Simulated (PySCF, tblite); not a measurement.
# C₂H₄O₃, a complex of two parts: NMR shifts, interaction energy, infrared bands, spin-spin couplings and core binding energies, part 2 of 3

tblite 0.8.0 and PySCF 2.14.0. Atoms count from 0, parts from 1. The steps go on from the part before.

## 6. Interaction energy: PBE0-D3(BJ)/def2-TZVPD

Job settings and geometry (Å):

```
{"job": {"kind": "inter", "xc": "PBE0", "basis": "def2-TZVPD", "disp": "d3bj"}, "charge": 0, "multiplicity": 1, "parts": [{"atoms": "0-2", "charge": 0, "multiplicity": 1}, {"atoms": "3-8", "charge": 0, "multiplicity": 1}]}
O     -0.966704    -0.240789    -0.355622
C      0.155515    -0.014566    -0.165409
O      1.262823     0.243396     0.062242
C     -0.191405    -2.645311    -2.641111
O      0.799886    -1.785711    -2.130203
H     -1.160980    -2.178376    -2.427020
H     -0.103692    -2.778081    -3.732491
H     -0.171615    -3.636393    -2.157300
H      1.671988    -2.138277    -2.318526
```

With the program's defaults for keys left out, this is: PBE0-D3(BJ)/def2-TZVPD interaction energy, counterpoise and uncorrected, gas phase.

Standard output:

```text
part 1, own basis, geometry of the cluster
coarse grid: 3264 points
cycle   1  E = -188.3413803870  dE =  6.357e-01  |g| = 8.431e-01  |ddm| = 1.641e+00
cycle   2  E = -188.0998399489  dE =  2.415e-01  |g| = 1.477e+00  |ddm| = 1.072e+00
cycle   3  E = -188.4668302425  dE = -3.670e-01  |g| = 2.707e-02  |ddm| = 6.458e-01
cycle   4  E = -188.4669295712  dE = -9.933e-05  |g| = 1.149e-02  |ddm| = 2.897e-02
cycle   5  E = -188.4669521508  dE = -2.258e-05  |g| = 4.367e-03  |ddm| = 7.983e-03
cycle   6  E = -188.4669535622  dE = -1.411e-06  |g| = 3.278e-03  |ddm| = 3.272e-03
cycle   7  E = -188.4669554918  dE = -1.930e-06  |g| = 1.772e-04  |ddm| = 1.523e-03
final grid: 33624 points
cycle   8  E = -188.4670421496  dE = -4.249e-06  |g| = 9.789e-03  |ddm| = 3.627e-02
cycle   9  E = -188.4670142731  dE =  2.788e-05  |g| = 1.622e-02  |ddm| = 1.024e-02
cycle  10  E = -188.4670571658  dE = -4.289e-05  |g| = 4.297e-04  |ddm| = 6.791e-03
cycle  11  E = -188.4670571960  dE = -3.026e-08  |g| = 1.773e-04  |ddm| = 3.170e-04
cycle  12  E = -188.4670571995  dE = -3.417e-09  |g| = 1.117e-04  |ddm| = 1.244e-04
cycle  13  E = -188.4670572017  dE = -2.275e-09  |g| = 2.123e-06  |ddm| = 5.154e-05
cycle  14  E = -188.4670572017  dE = -9.379e-13  |g| = 3.885e-07  |ddm| = 2.134e-06
converged SCF energy = -188.4670572017

part 2, own basis, geometry of the cluster
coarse grid: 4656 points
cycle   1  E = -115.5787347196  dE =  5.946e-02  |g| = 5.877e-01  |ddm| = 1.555e+00
cycle   2  E = -115.4899628426  dE =  8.877e-02  |g| = 9.177e-01  |ddm| = 8.431e-01
cycle   3  E = -115.6415533289  dE = -1.516e-01  |g| = 4.559e-02  |ddm| = 4.755e-01
cycle   4  E = -115.6418833384  dE = -3.300e-04  |g| = 1.820e-02  |ddm| = 3.318e-02
cycle   5  E = -115.6419544067  dE = -7.107e-05  |g| = 4.953e-03  |ddm| = 1.220e-02
cycle   6  E = -115.6419596534  dE = -5.247e-06  |g| = 3.216e-04  |ddm| = 3.568e-03
final grid: 43904 points
cycle   7  E = -115.6393259993  dE = -2.399e-05  |g| = 7.100e-03  |ddm| = 7.733e-02
cycle   8  E = -115.6393186103  dE =  7.389e-06  |g| = 9.594e-03  |ddm| = 8.331e-03
cycle   9  E = -115.6393353350  dE = -1.672e-05  |g| = 8.731e-04  |ddm| = 4.423e-03
cycle  10  E = -115.6393354792  dE = -1.442e-07  |g| = 1.461e-04  |ddm| = 5.614e-04
cycle  11  E = -115.6393354837  dE = -4.531e-09  |g| = 1.698e-05  |ddm| = 1.129e-04
cycle  12  E = -115.6393354837  dE = -5.014e-11  |g| = 2.181e-06  |ddm| = 1.926e-05
converged SCF energy = -115.6393354837

part 1, own basis, relaxed alone
coarse grid: 3264 points
cycle   1  E = -188.3416511509  dE =  6.362e-01  |g| = 8.423e-01  |ddm| = 1.642e+00
cycle   2  E = -188.1014343298  dE =  2.402e-01  |g| = 1.474e+00  |ddm| = 1.073e+00
cycle   3  E = -188.4667649719  dE = -3.653e-01  |g| = 2.695e-02  |ddm| = 6.462e-01
cycle   4  E = -188.4668649733  dE = -1.000e-04  |g| = 1.108e-02  |ddm| = 2.900e-02
cycle   5  E = -188.4668887020  dE = -2.373e-05  |g| = 1.800e-03  |ddm| = 7.476e-03
cycle   6  E = -188.4668891713  dE = -4.694e-07  |g| = 2.124e-04  |ddm| = 1.166e-03
final grid: 33624 points
cycle   7  E = -188.4672293633  dE = -4.517e-06  |g| = 1.023e-02  |ddm| = 3.492e-02
cycle   8  E = -188.4671987728  dE =  3.059e-05  |g| = 1.699e-02  |ddm| = 1.059e-02
cycle   9  E = -188.4672458428  dE = -4.707e-05  |g| = 3.896e-04  |ddm| = 7.111e-03
cycle  10  E = -188.4672458719  dE = -2.916e-08  |g| = 6.189e-05  |ddm| = 2.838e-04
cycle  11  E = -188.4672458725  dE = -5.650e-10  |g| = 2.994e-05  |ddm| = 4.228e-05
converged SCF energy = -188.4672458725

part 2, own basis, relaxed alone
coarse grid: 4656 points
cycle   1  E = -115.5793670996  dE =  6.211e-02  |g| = 5.865e-01  |ddm| = 1.557e+00
cycle   2  E = -115.4914576938  dE =  8.791e-02  |g| = 9.144e-01  |ddm| = 8.422e-01
cycle   3  E = -115.6419369477  dE = -1.505e-01  |g| = 4.541e-02  |ddm| = 4.748e-01
cycle   4  E = -115.6422645716  dE = -3.276e-04  |g| = 1.802e-02  |ddm| = 3.324e-02
cycle   5  E = -115.6423340052  dE = -6.943e-05  |g| = 4.967e-03  |ddm| = 1.212e-02
cycle   6  E = -115.6423392865  dE = -5.281e-06  |g| = 3.238e-04  |ddm| = 3.597e-03
final grid: 43904 points
cycle   7  E = -115.6393353203  dE = -2.428e-05  |g| = 6.955e-03  |ddm| = 5.867e-02
cycle   8  E = -115.6393283809  dE =  6.939e-06  |g| = 9.336e-03  |ddm| = 7.588e-03
cycle   9  E = -115.6393442325  dE = -1.585e-05  |g| = 8.579e-04  |ddm| = 4.320e-03
cycle  10  E = -115.6393443704  dE = -1.379e-07  |g| = 1.519e-04  |ddm| = 5.555e-04
cycle  11  E = -115.6393443754  dE = -4.912e-09  |g| = 1.662e-05  |ddm| = 9.272e-05
cycle  12  E = -115.6393443754  dE = -4.934e-11  |g| = 2.440e-06  |ddm| = 1.567e-05
converged SCF energy = -115.6393443754

cluster
final grid: 77528 points
cycle   1  E = -304.1101643065  dE = -1.891e-03  |g| = 2.296e-02  |ddm| = 3.849e-01
cycle   2  E = -304.1100861569  dE =  7.815e-05  |g| = 3.316e-02  |ddm| = 3.877e-02
cycle   3  E = -304.1102745852  dE = -1.884e-04  |g| = 5.159e-03  |ddm| = 1.678e-02
cycle   4  E = -304.1102780880  dE = -3.503e-06  |g| = 2.315e-03  |ddm| = 3.304e-03
cycle   5  E = -304.1102788771  dE = -7.892e-07  |g| = 1.082e-03  |ddm| = 1.562e-03
cycle   6  E = -304.1102790910  dE = -2.138e-07  |g| = 1.292e-04  |ddm| = 7.078e-04
cycle   7  E = -304.1102790943  dE = -3.367e-09  |g| = 3.248e-05  |ddm| = 1.048e-04
cycle   8  E = -304.1102790945  dE = -2.188e-10  |g| = 8.533e-06  |ddm| = 2.297e-05
converged SCF energy = -304.1102790945

part 1 in the basis of the cluster
final grid: 77528 points
cycle   1  E = -188.4670900255  dE = -3.269e-05  |g| = 3.263e-04  |ddm| = 1.717e-01
cycle   2  E = -188.4670900719  dE = -4.639e-08  |g| = 5.240e-05  |ddm| = 6.195e-03
cycle   3  E = -188.4670900713  dE =  5.619e-10  |g| = 8.297e-05  |ddm| = 2.814e-04
cycle   4  E = -188.4670900724  dE = -1.110e-09  |g| = 7.182e-06  |ddm| = 3.723e-05
cycle   5  E = -188.4670900724  dE = -5.514e-12  |g| = 5.099e-06  |ddm| = 5.555e-06
converged SCF energy = -188.4670900724

part 2 in the basis of the cluster
final grid: 77528 points
cycle   1  E = -115.6393954189  dE = -6.029e-05  |g| = 5.646e-04  |ddm| = 3.014e-01
cycle   2  E = -115.6393955735  dE = -1.546e-07  |g| = 2.162e-04  |ddm| = 1.294e-02
cycle   3  E = -115.6393955733  dE =  1.610e-10  |g| = 2.291e-04  |ddm| = 6.779e-04
cycle   4  E = -115.6393955821  dE = -8.777e-09  |g| = 2.082e-05  |ddm| = 1.932e-04
cycle   5  E = -115.6393955822  dE = -8.487e-11  |g| = 3.819e-06  |ddm| = 1.863e-05
converged SCF energy = -115.6393955822

Interaction energy (kcal/mol)
  counterpoise       -3.287
  uncorrected        -3.346
  dispersion part    -0.907
  deformation         0.124
  binding            -3.163

Decomposition of the uncorrected value (kcal/mol)
  electrostatic      -4.931
  Pauli               3.751
  orbital            -1.259
  dispersion         -0.907

Charge of each part in the cluster: -0.009 0.009
```

It took 22 s on 1 thread of AMD EPYC 7R43, shared host; peak memory 0.59 GiB.

In short: -3.29 kcal/mol with counterpoise, basis-set superposition error 0.06.

## 7. Infrared spectrum: PBE0-D3(BJ)/def2-SVPD

Job settings and geometry (Å):

```
{"job": {"kind": "irdft", "xc": "PBE0", "basis": "def2-SVPD", "disp": "d3bj", "grid": 2}, "charge": 0, "multiplicity": 1, "parts": [{"atoms": "0-2", "charge": 0, "multiplicity": 1}, {"atoms": "3-8", "charge": 0, "multiplicity": 1}]}
O     -0.966704    -0.240789    -0.355622
C      0.155515    -0.014566    -0.165409
O      1.262823     0.243396     0.062242
C     -0.191405    -2.645311    -2.641111
O      0.799886    -1.785711    -2.130203
H     -1.160980    -2.178376    -2.427020
H     -0.103692    -2.778081    -3.732491
H     -0.171615    -3.636393    -2.157300
H      1.671988    -2.138277    -2.318526
```

With the program's defaults for keys left out, this is: PBE0-D3(BJ)/def2-SVPD harmonic vibrations by differences of gradients, gas phase.

Standard output:

```text
coarse grid: 7912 points
cycle   1  E = -303.5511690011  dE =  6.630e-01  |g| = 9.462e-01  |ddm| = 3.480e+00
cycle   2  E = -303.2793968775  dE =  2.718e-01  |g| = 1.562e+00  |ddm| = 1.865e+00
cycle   3  E = -303.7190564126  dE = -4.397e-01  |g| = 5.185e-02  |ddm| = 1.226e+00
cycle   4  E = -303.7193397382  dE = -2.833e-04  |g| = 3.818e-02  |ddm| = 6.852e-02
cycle   5  E = -303.7196038105  dE = -2.641e-04  |g| = 7.988e-03  |ddm| = 3.047e-02
cycle   6  E = -303.7196140311  dE = -1.022e-05  |g| = 3.203e-03  |ddm| = 7.392e-03
cycle   7  E = -303.7196157283  dE = -1.697e-06  |g| = 1.469e-03  |ddm| = 3.234e-03
final grid: 77528 points
cycle   8  E = -303.7789309599  dE = -7.839e-06  |g| = 1.225e-02  |ddm| = 4.910e-02
cycle   9  E = -303.7788851086  dE =  4.585e-05  |g| = 2.013e-02  |ddm| = 2.370e-02
cycle  10  E = -303.7789575472  dE = -7.244e-05  |g| = 2.466e-03  |ddm| = 1.510e-02
cycle  11  E = -303.7789587139  dE = -1.167e-06  |g| = 4.918e-04  |ddm| = 2.030e-03
cycle  12  E = -303.7789587605  dE = -4.666e-08  |g| = 1.108e-04  |ddm| = 4.551e-04
cycle  13  E = -303.7789587627  dE = -2.138e-09  |g| = 4.166e-05  |ddm| = 1.144e-04
cycle  14  E = -303.7789587630  dE = -3.015e-10  |g| = 1.144e-05  |ddm| = 3.402e-05
converged SCF energy = -303.7789587630

mode    cm-1     km/mol
  1      46.1      6.82
  2      66.3      2.35
  3      76.3      9.02
  4     102.0      1.19
  5     154.7      0.93
  6     316.9    111.96
  7     662.5     66.30
  8     688.9     30.82
  9    1067.4     63.48
 10    1116.6     60.85
 11    1175.0      0.42
 12    1348.5     21.69
 13    1409.6      0.80
 14    1451.6      1.51
 15    1470.7      4.71
 16    1482.9      6.62
 17    2497.4    665.19
 18    3018.9     61.49
 19    3091.4     39.66
 20    3157.0     12.58
 21    3920.8     50.56
```

Run time: 7 min. Hardware: 1 thread of AMD EPYC 7R43, shared host; peak memory 0.64 GiB.

The strongest bands and the atoms that carry them:

```
cm⁻¹  km/mol                      atoms
 317   112.0                    H8 79 %
 662    66.3  C1 71 %, O0 14 %, O2 14 %
1067    63.5  H8 39 %, H5 28 %, H6 11 %
1117    60.9           C3 46 %, O4 42 %
2497   665.2  C1 73 %, O2 14 %, O0 13 %
3019    61.5  H7 44 %, H6 42 %, H5 11 %
```

Strongest bands of the parts alone (cm⁻¹, km/mol): part 1: 685 (33), 685 (33), 2501 (717); part 2: 297 (114), 1064 (69), 3010 (64).

On forming the cluster at 298.15 K and 1 atm (harmonic, kcal/mol): zero-point energy +0.68, all enthalpy terms beyond the electronic energy +0.97, −TΔS +7.26.

## 8. Spin-spin couplings: B3LYP/pcJ-1

Job settings and geometry (Å):

```
{"job": {"kind": "j", "xc": "B3LYP", "basis": "pcJ-1"}, "charge": 0, "multiplicity": 1, "parts": [{"atoms": "0-2", "charge": 0, "multiplicity": 1}, {"atoms": "3-8", "charge": 0, "multiplicity": 1}]}
O     -0.966704    -0.240789    -0.355622
C      0.155515    -0.014566    -0.165409
O      1.262823     0.243396     0.062242
C     -0.191405    -2.645311    -2.641111
O      0.799886    -1.785711    -2.130203
H     -1.160980    -2.178376    -2.427020
H     -0.103692    -2.778081    -3.732491
H     -0.171615    -3.636393    -2.157300
H      1.671988    -2.138277    -2.318526
```

With the program's defaults for keys left out, this is: B3LYP/pcJ-1 indirect spin-spin coupling, non-relativistic, gas phase.

Standard output:

```text
coarse grid: 7912 points
cycle   1  E = -304.0529104147  dE =  6.926e-01  |g| = 1.096e+00  |ddm| = 2.378e+00
cycle   2  E = -303.6734073209  dE =  3.795e-01  |g| = 1.872e+00  |ddm| = 1.388e+00
cycle   3  E = -304.2578417051  dE = -5.844e-01  |g| = 9.460e-02  |ddm| = 8.817e-01
cycle   4  E = -304.2587789663  dE = -9.373e-04  |g| = 6.723e-02  |ddm| = 8.813e-02
cycle   5  E = -304.2595248191  dE = -7.459e-04  |g| = 1.270e-02  |ddm| = 3.719e-02
cycle   6  E = -304.2595501242  dE = -2.531e-05  |g| = 3.479e-03  |ddm| = 7.593e-03
cycle   7  E = -304.2595520435  dE = -1.919e-06  |g| = 1.579e-03  |ddm| = 2.259e-03
final grid: 77528 points
cycle   8  E = -304.3277095626  dE = -1.475e-04  |g| = 7.548e-03  |ddm| = 1.167e-02
cycle   9  E = -304.3276890308  dE =  2.053e-05  |g| = 1.289e-02  |ddm| = 9.116e-03
cycle  10  E = -304.3277173466  dE = -2.832e-05  |g| = 2.982e-03  |ddm| = 6.596e-03
cycle  11  E = -304.3277188396  dE = -1.493e-06  |g| = 9.336e-04  |ddm| = 1.766e-03
cycle  12  E = -304.3277189718  dE = -1.322e-07  |g| = 3.525e-04  |ddm| = 4.933e-04
cycle  13  E = -304.3277189948  dE = -2.304e-08  |g| = 2.587e-05  |ddm| = 1.725e-04
cycle  14  E = -304.3277189949  dE = -6.298e-11  |g| = 1.700e-05  |ddm| = 2.231e-05
converged SCF energy = -304.3277189949

Indirect spin-spin couplings (Hz)
  i      j    bonds     total        FC       PSO       DSO        SD
  0 O    1 C    1     17.430    15.458     5.099    -0.083    -3.044
  0 O    2 O    2      3.073    -6.627     3.377    -0.087     6.410
  0 O    3 C   99     -0.346    -0.336    -0.024    -0.007     0.020
  0 O    4 O   99      1.257     1.414    -0.188     0.010     0.021
  0 O    8 H   99     -0.184    -0.240    -0.171     0.256    -0.030
  1 C    2 O    1     17.432    15.614     5.036    -0.080    -3.138
  1 C    4 O   99      0.543     0.504     0.085    -0.059     0.013
  2 O    4 O   99      1.440     1.588    -0.195     0.008     0.038
  3 C    4 O    1     17.604    20.759    -1.330    -0.077    -1.748
  3 C    5 H    1    151.395   150.285     0.229     0.689     0.193
  3 C    6 H    1    142.989   141.775     0.407     0.659     0.148
  3 C    7 H    1    143.241   142.029     0.398     0.667     0.148
  3 C    8 H    2     -2.247    -2.427     0.885    -0.741     0.036
  4 O    5 H    2    -13.117   -12.439    -0.924     0.128     0.118
  4 O    6 H    2     -2.474    -2.069    -0.802     0.234     0.164
  4 O    7 H    2     -2.662    -2.282    -0.777     0.229     0.168
  4 O    8 H    1    -77.102   -64.227   -12.253    -0.320    -0.303
  5 H    6 H    2    -12.607   -12.890     2.537    -2.566     0.312
  5 H    7 H    2    -12.514   -12.811     2.504    -2.524     0.318
  5 H    8 H    3     17.393    17.469     4.579    -4.673     0.017
  6 H    7 H    2     -7.067    -7.356     2.669    -2.688     0.308
  6 H    8 H    3      1.757     1.897     1.048    -1.262     0.074
  7 H    8 H    3      1.030     1.210     1.159    -1.391     0.052

== part 1 alone, relaxed ==
coarse grid: 3264 points
cycle   1  E = -188.4046441741  dE =  6.315e-01  |g| = 9.131e-01  |ddm| = 1.755e+00
cycle   2  E = -188.0884842283  dE =  3.162e-01  |g| = 1.660e+00  |ddm| = 1.028e+00
cycle   3  E = -188.5481270365  dE = -4.596e-01  |g| = 3.866e-02  |ddm| = 6.709e-01
cycle   4  E = -188.5483355114  dE = -2.085e-04  |g| = 1.689e-02  |ddm| = 3.285e-02
cycle   5  E = -188.5483913090  dE = -5.580e-05  |g| = 1.849e-03  |ddm| = 1.032e-02
cycle   6  E = -188.5483917510  dE = -4.420e-07  |g| = 2.227e-04  |ddm| = 6.805e-04
final grid: 33624 points
cycle   7  E = -188.5921905669  dE = -8.426e-05  |g| = 5.257e-03  |ddm| = 7.447e-03
cycle   8  E = -188.5921828768  dE =  7.690e-06  |g| = 8.355e-03  |ddm| = 4.880e-03
cycle   9  E = -188.5921940668  dE = -1.119e-05  |g| = 5.807e-04  |ddm| = 3.446e-03
cycle  10  E = -188.5921941230  dE = -5.623e-08  |g| = 8.596e-05  |ddm| = 2.521e-04
cycle  11  E = -188.5921941236  dE = -5.778e-10  |g| = 6.654e-05  |ddm| = 6.657e-05
cycle  12  E = -188.5921941244  dE = -7.760e-10  |g| = 8.840e-06  |ddm| = 3.312e-05
converged SCF energy = -188.5921941244

Indirect spin-spin couplings (Hz)
  i      j    bonds     total        FC       PSO       DSO        SD
  0 O    1 C    1     20.025    17.964     5.146    -0.067    -3.018
  0 O    2 O    2      3.571    -6.750     3.592    -0.092     6.820
  1 C    2 O    1     20.024    17.963     5.146    -0.067    -3.018

== part 2 alone, relaxed ==
coarse grid: 4656 points
cycle   1  E = -115.6323292908  dE =  6.308e-02  |g| = 6.429e-01  |ddm| = 1.607e+00
cycle   2  E = -115.5443080799  dE =  8.802e-02  |g| = 9.654e-01  |ddm| = 9.965e-01
cycle   3  E = -115.7043184234  dE = -1.600e-01  |g| = 5.075e-02  |ddm| = 6.315e-01
cycle   4  E = -115.7046824628  dE = -3.640e-04  |g| = 2.529e-02  |ddm| = 3.838e-02
cycle   5  E = -115.7048228158  dE = -1.404e-04  |g| = 5.034e-03  |ddm| = 1.727e-02
cycle   6  E = -115.7048279873  dE = -5.172e-06  |g| = 2.619e-04  |ddm| = 2.916e-03
final grid: 43904 points
cycle   7  E = -115.7298512126  dE = -6.088e-05  |g| = 4.304e-03  |ddm| = 7.421e-03
cycle   8  E = -115.7298494798  dE =  1.733e-06  |g| = 4.980e-03  |ddm| = 5.140e-03
cycle   9  E = -115.7298549249  dE = -5.445e-06  |g| = 4.750e-04  |ddm| = 2.838e-03
cycle  10  E = -115.7298549361  dE = -1.122e-08  |g| = 3.982e-04  |ddm| = 4.458e-04
cycle  11  E = -115.7298549626  dE = -2.651e-08  |g| = 9.626e-06  |ddm| = 2.200e-04
cycle  12  E = -115.7298549626  dE = -1.339e-11  |g| = 2.020e-06  |ddm| = 7.404e-06
converged SCF energy = -115.7298549626

Indirect spin-spin couplings (Hz)
  i      j    bonds     total        FC       PSO       DSO        SD
  0 C    1 O    1     18.925    21.882    -1.199    -0.062    -1.696
  0 C    2 H    1    149.403   148.261     0.358     0.611     0.172
  0 C    3 H    1    142.016   140.789     0.464     0.618     0.145
  0 C    4 H    1    142.012   140.785     0.464     0.618     0.145
  0 C    5 H    2     -2.538    -2.687     0.905    -0.794     0.038
  1 O    2 H    2    -14.531   -13.873    -0.973     0.189     0.126
  1 O    3 H    2     -2.600    -2.206    -0.835     0.275     0.166
  1 O    4 H    2     -2.599    -2.205    -0.835     0.275     0.166
  1 O    5 H    1    -72.560   -59.226   -12.759    -0.253    -0.323
  2 H    3 H    2    -12.420   -12.678     2.678    -2.738     0.317
  2 H    4 H    2    -12.421   -12.679     2.678    -2.738     0.317
  2 H    5 H    3     17.815    17.927     4.779    -4.907     0.016
  3 H    4 H    2     -7.103    -7.374     2.739    -2.779     0.311
  3 H    5 H    3      1.483     1.658     1.244    -1.483     0.064
  4 H    5 H    3      1.484     1.659     1.244    -1.483     0.065
```

It took 23 s on 1 thread of AMD EPYC 7R43, shared host; peak memory 0.78 GiB.

Beyond four bonds or across contacts, the largest of 1 Hz or more: O2–O4 1.4 Hz, O0–O4 1.3 Hz.

A choice of the couplings up to four bonds, sorted by the number of bonds; isotopes 13C, 1H, 17O:

| pair | bonds | J (Hz) | Fermi contact (Hz) | dihedral (°) |
| --- | --- | --- | --- | --- |
| C3–H5 | 1 | 151.4 | 150.3 | – |
| C3–H7 | 1 | 143.2 | 142.0 | – |
| C3–H6 | 1 | 143.0 | 141.8 | – |
| O4–H8 | 1 | -77.1 | -64.2 | – |
| C3–O4 | 1 | 17.6 | 20.8 | – |
| C1–O2 | 1 | 17.4 | 15.6 | – |
| O0–C1 | 1 | 17.4 | 15.5 | – |
| O4–H5 | 2 | -13.1 | -12.4 | – |
| H5–H6 | 2 | -12.6 | -12.9 | – |
| H5–H7 | 2 | -12.5 | -12.8 | – |
| H6–H7 | 2 | -7.1 | -7.4 | – |
| O0–O2 | 2 | 3.1 | -6.6 | – |
| O4–H7 | 2 | -2.7 | -2.3 | – |
| O4–H6 | 2 | -2.5 | -2.1 | – |
| C3–H8 | 2 | -2.2 | -2.4 | – |
| H5–H8 | 3 | 17.4 | 17.5 | -178 |
| H6–H8 | 3 | 1.8 | 1.9 | -60 |
| H7–H8 | 3 | 1.0 | 1.2 | 63 |

Quadrupole couplings from the field gradients of the same density:

```csv
atom,isotope,eQq/h (MHz),η
O4,17O,12.1,0.89
O0,17O,-4.273,0.10
O2,17O,-4.182,0.10
```

What binding changes (parts relaxed alone, same level, their own basis):

```csv
pair,alone (Hz),in the cluster,change (Hz)
O4–H8,-72.6,-77.1,-4.5
O0–C1,20.0,17.4,-2.6
C1–O2,20.0,17.4,-2.6
C3–H5,149.4,151.4,+2.0
O4–H5,-14.5,-13.1,+1.4
C3–O4,18.9,17.6,-1.3
```

(Part 2 of 3 ends here.)
